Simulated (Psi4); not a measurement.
**O2F (SMILES [O]OF): UCCSD/6-31G(d) (spherical functions, ints tolerance 1e-08, sweep point 4)**

Aim: the vertical electron affinity of O2F at UCCSD/6-31G* (spherical functions, ints tolerance 1e-08, sweep point 4), from 2 runs. 

Program for the calculation: Psi4 1.11.

4 further runs of the same task are left out: 4 set aside as unsound or not needed.

## 1. The structure to begin with

O2F has 3 atoms, charge 0, and is taken as a doublet. SMILES: `[O]OF`. Geometry: relaxed at PBE0-D4/def2-TZVP.

Bond lengths: O1–O2 1.181 Å. A long bond or contact: O2–F3 1.573 Å.

## 2. The energy at UCCSD/6-31G(d) (spherical functions, ints tolerance 1e-08, sweep point 4)

Contents of fo2.in:

```
memory 1600 mb

molecule {
  0 2
  O      1.76387036    -0.55830069     0.91130153
  O      0.25184380     0.94083795     0.24175266
  F     -2.01567637    -0.38253726    -1.15303529
  units bohr
  symmetry c1
}

set basis 6-31G*
set reference uhf
set puream true
set scf_type direct
set num_frozen_docc 3
set ints_tolerance 1e-08
set maxiter 100

e, wfn = energy("ccsd", return_wfn=True)
print_variables()
```

Command:

```console
$ psi4 -i fo2.in -o fo2.out -n 1
```

fo2.out:

```text
[...]
  Running in c1 symmetry.
[...]
  Nuclear repulsion =   69.596692193105000
[...]
  Multiplicity = 2
[...]
  Nalpha       = 13
  Nbeta        = 12
[...]
    Number of basis functions: 42
[...]
   @DF-UHF iter   1:  -248.73620241423038   -7.11420e-01   1.31456e-02 ADIIS/DIIS
[...]
   @UHF iter  36:  -248.88266776914250   -1.05160e-12   8.32725e-09 DIIS
[...]
   @S^2 Observed:                7.647211933E-01
[...]
    Orbital Energies [Eh]
    ---------------------
    Alpha Occupied:
       1A    -26.326105     2A    -20.858811     3A    -20.779478
       4A     -1.783346     5A     -1.554149     6A     -1.186905
       7A     -0.901776     8A     -0.822774     9A     -0.800669
      10A     -0.663360    11A     -0.640331    12A     -0.565811
      13A     -0.539491
    Alpha Virtual:
      14A      0.064955    15A      0.442575    16A      0.982314
      17A      0.985955    18A      1.039440    19A      1.046799
      20A      1.087826    21A      1.107890    22A      1.250358
      23A      1.480920    24A      1.526252    25A      1.552745
[...]
  @UHF Final Energy:  -248.88266776914250
   => Energetics <=
    Nuclear Repulsion Energy =             69.5966921931049995
    One-Electron Energy =                -483.2055139750306125
    Two-Electron Energy =                 164.7261540127830983
    Total Energy =                       -248.8826677691425004
  UHF NO Occupations:
  HONO-2 :   11  A 1.9974588
  HONO-1 :   12  A 1.9968831
[...]
 Multipole Moments:
 ------------------------------------------------------------------------------------
     Multipole            Electronic (a.u.)      Nuclear  (a.u.)        Total (a.u.)
 ------------------------------------------------------------------------------------
 L = 1.  Multiply by 2.5417464519 to convert [e a0] to [Debye]
 Dipole X            :         -0.5320104            1.0974127            0.5654024
 Dipole Y            :         -0.0107662            0.1816294            0.1708632
 Dipole Z            :         -0.0000000           -0.0000000           -0.0000000
 Magnitude           :                                                    0.5906556
[...]
      * MP2 total energy                      = -249.418741953406936
[...]
      * CCSD total energy                     = -249.433381129488055
[...]
```

Run time: 13 s. Hardware: 1 thread of Intel Xeon at 2.70GHz, shared host; peak memory 0.21 GiB.

## 3. The singlet anion

Contents of job.in:

```
memory 1600 MB

molecule molecule1 {
  -1 1
  O      1.76387036    -0.55830069     0.91130153
  O      0.25184380     0.94083795     0.24175266
  F     -2.01567637    -0.38253726    -1.15303529
  units au
  symmetry c1
}

set {
  basis 6-31G*
  puream true
  scf_type direct
  num_frozen_docc 3
  ints_tolerance 1e-08
  maxiter 60
}

e_tot, wfn = energy('ccsd', return_wfn=True)
print_variables()
```

Command:

```console
$ psi4 -i job.in -o job.out -n 1
```

job.out:

```text
[...]
  Running in c1 symmetry.
[...]
  Nuclear repulsion =   69.596692193105000
[...]
  Multiplicity = 1
[...]
  Nalpha       = 13
  Nbeta        = 13
[...]
    Number of basis functions: 42
[...]
   @DF-RHF iter   1:  -248.83028569740807   -8.05504e-01   9.84645e-03 DIIS/ADIIS
[...]
   @RHF iter  23:  -248.89180867755226   -1.19371e-12   5.44443e-09 DIIS
[...]
    Orbital Energies [Eh]
    ---------------------
    Doubly Occupied:
       1A    -25.927102     2A    -20.445396     3A    -20.299722
       4A     -1.354961     5A     -1.182833     6A     -0.762019
       7A     -0.453251     8A     -0.420213     9A     -0.406877
      10A     -0.282892    11A     -0.274336    12A     -0.148402
      13A     -0.099676
[...]
  @RHF Final Energy:  -248.89180867755226
   => Energetics <=
    Nuclear Repulsion Energy =             69.5966921931049995
    One-Electron Energy =                -492.8616417255216220
    Two-Electron Energy =                 174.3731408548643458
    Total Energy =                       -248.8918086775522625
[...]
 Multipole Moments:
 ------------------------------------------------------------------------------------
     Multipole            Electronic (a.u.)      Nuclear  (a.u.)        Total (a.u.)
 ------------------------------------------------------------------------------------
 L = 1.  Multiply by 2.5417464519 to convert [e a0] to [Debye]
 Dipole X            :         -1.0474110            1.0974127            0.0500017
 Dipole Y            :          0.2020763            0.1816294            0.3837057
 Dipole Z            :         -0.0000000           -0.0000000           -0.0000000
 Magnitude           :                                                    0.3869499
[...]
      * MP2 total energy                      = -249.437393432326530
[...]
      * CCSD total energy                     = -249.439566867155520
[...]
```

Run time: 13 s. Hardware: 1 thread of Intel Xeon at 2.70GHz, shared host; peak memory 0.21 GiB.

## 4. Summary of results

At UCCSD/6-31G* (spherical functions, ints tolerance 1e-08, sweep point 4), 3 core orbitals frozen:

| quantity | value |
| --- | --- |
| doublet O2F: total energy | -249.43338 Eh |
| doublet O2F: HOMO energy (Hartree–Fock orbitals) (highest over α and β) | -13.76 eV |
| doublet O2F: LUMO energy (Hartree–Fock orbitals) (lowest over α and β) | 1.77 eV |
| doublet O2F: correlation energy (3 core orbitals frozen) | -550.7 mEh |
| doublet O2F: ⟨S²⟩ of the reference determinant | 0.765 |
| doublet O2F: T1 diagnostic | 0.057 |
| singlet anion: total energy | -249.43957 Eh |
| singlet anion: HOMO energy (Hartree–Fock orbitals) | -2.71 eV |
| singlet anion: LUMO energy (Hartree–Fock orbitals) | 12.02 eV |
| singlet anion: HOMO–LUMO gap (to an unbound level, set by the basis) | 14.73 eV |
| singlet anion: correlation energy (3 core orbitals frozen) | -547.8 mEh |
| singlet anion: T1 diagnostic | 0.020 |
| vertical electron affinity (to the singlet anion) | 0.168 eV |

What this shows: At fixed nuclei the extra electron is bound by 0.17 eV (16.2 kJ/mol). The basis has no diffuse functions, so the error can be as large as this value. The T1 diagnostic (doublet O2F) of 0.057 is above the customary mark for such species, so a single reference may not serve. The T1 diagnostic (singlet anion) of 0.020 is above the customary mark for such species, so a single reference may not serve.
